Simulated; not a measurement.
We consider spinel ZnGa2O4, described by PBE-D3(BJ) (plane waves, PAW).

Input:

Input:
```yaml
crystal:
  lattice:
    - [0.0, 4.1693869649, 4.1693869649]
    - [4.1693869649, 0.0, 4.1693869649]
    - [4.1693869649, 4.1693869649, 0.0]
  atoms:
    - { symbol: Zn, position: [0.0, 0.0, 0.0] }
    - { symbol: Zn, position: [0.25, 0.25, 0.25] }
    - { symbol: Ga, position: [0.625, 0.125, 0.625] }
    - { symbol: Ga, position: [0.125, 0.625, 0.625] }
    - { symbol: Ga, position: [0.625, 0.625, 0.125] }
    - { symbol: Ga, position: [0.625, 0.625, 0.625] }
    - { symbol: O, position: [0.386352135, 0.840943595, 0.386352135] }
    - { symbol: O, position: [0.409056405, 0.863647865, 0.863647865] }
    - { symbol: O, position: [0.386352135, 0.386352135, 0.840943595] }
    - { symbol: O, position: [0.863647865, 0.409056405, 0.863647865] }
    - { symbol: O, position: [0.386352135, 0.386352135, 0.386352135] }
    - { symbol: O, position: [0.863647865, 0.863647865, 0.863647865] }
    - { symbol: O, position: [0.840943595, 0.386352135, 0.386352135] }
    - { symbol: O, position: [0.863647865, 0.863647865, 0.409056405] }
basis:
  ecutwfc: 520
  ecutrho_ratio: 4
  xc_grid: 2
kpoints:
  mp_grid: { grid: [8, 8, 8] }
hamiltonian:
  xc: pbe
  dispersion: d3bj
  pseudopotentials: { kind: paw }
scf:
  occupations: { method: fermi_dirac, width: 0.01 }
output:
  forces: true
  stress: true
  eigenvalues: true
relax:
  f_tol: 0.004
  escape_saddle: false
  max_steps: 80
```

The run printed, among other lines:

```
WARN output.stress: scf.convergence.dr2_threshold = 1.6e-8 eV (the default of a walk held to its f_tol) is looser than the 1.4e-9 eV advised for a printed …
Relaxation: its limit of steps is 80 (relax.max_steps)
Crystal: 14 atoms, lattice volume = 144.959 Å³
Basis set: ecut = 520 eV, 3839 PW (Γ), exchange–correlation on 90×90×90 points (8 copies of the dense FFT grid, shifted against one another)
Bands: 76, of which v1, the nominal top of the filled ones, is band 62 counted from 1 (61 counted from 0)
Symmetry: 48 space group operations
Space group: Fd-3m (ITA 227), of the structure as read, at distance tolerance 5.3e-5 Å
k-points: 29 of 512
Functional: x = pbe(κ = 0.804, μ = 0.2195149727645171), c = pbe(β = 0.06672455060314922)
SCF iter   1: F=—  HF=-26317.415317 eV  |F-HF|=—  |Δ(HF+E_count)|=         —  Δρ=1.45e-3  dr2=1.46e-3
SCF iter   2: F=—  HF=-26317.416615 eV  |F-HF|=—  |Δ(HF+E_count)|=   1.30e-3  Δρ=9.15e-4  dr2=4.57e-4
  ...
SCF 1 converged in 6 iterations: F = -26317.417080 eV  dr2 = 1.04e-7
Crystal: 14 atoms, lattice volume = 144.959 Å³
Initial density: handed on by an earlier stage of this run
  ...
SCF iter   4: F=-26317.418389 eV  HF=-26317.418389 eV  |F-HF|=4.44e-9  |Δ(HF+E_count)|=   4.21e-8  Δρ=3.35e-6  dr2=9.98e-9
SCF 3 converged in 4 iterations: F = -26317.418389 eV  dr2 = 9.98e-9
relax step   3: F+E_penalty+E_count = -26317.41838939 eV  Δ(F+E_penalty+E_count) = -2.125e-4 eV  max|allowed force component| = 1.638e-5 eV/Å  Δτ_max = 0.0014 Å  (4 SCF iters, accepted)
SCF converged after 4 iterations
Free energy (F): -26317.418389 eV
Internal energy: -26317.418389 eV  (E = F + TS)
E sigma→0 (E₀):  -26317.418389 eV
Fermi energy:    9.574352 eV
--- Forces (eV/Å), atoms counted from 1 ---
  atom   1  Zn     0.00000000     0.00000000     0.00000000
  atom   2  Zn     0.00000000     0.00000000    -0.00000000
  atom   3  Ga     0.00000000     0.00000000     0.00000000
  atom   4  Ga     0.00000000    -0.00000000    -0.00000000
  atom   5  Ga     0.00000000    -0.00000000    -0.00000000
  atom   6  Ga     0.00000000    -0.00000000    -0.00000000
  atom   7  O     -0.00001638     0.00001638    -0.00001638
  atom   8  O     -0.00001638     0.00001638     0.00001638
  atom   9  O     -0.00001638    -0.00001638     0.00001638
  atom  10  O      0.00001638    -0.00001638     0.00001638
  atom  11  O      0.00001638     0.00001638     0.00001638
  atom  12  O     -0.00001638    -0.00001638    -0.00001638
  atom  13  O      0.00001638    -0.00001638    -0.00001638
  atom  14  O      0.00001638     0.00001638    -0.00001638
--- Stress (GPa, compression-positive) ---
        3.748409      -0.000000       0.000000
        0.000000       3.748409      -0.000000
        0.000000       0.000000       3.748409
  P = ⅓ Tr σ = 3.7484 GPa (37.484 kbar)
```

The cell is one volume of an energy–volume scan, off the minimum.

Computing time: about 80 core-seconds (a rough figure).
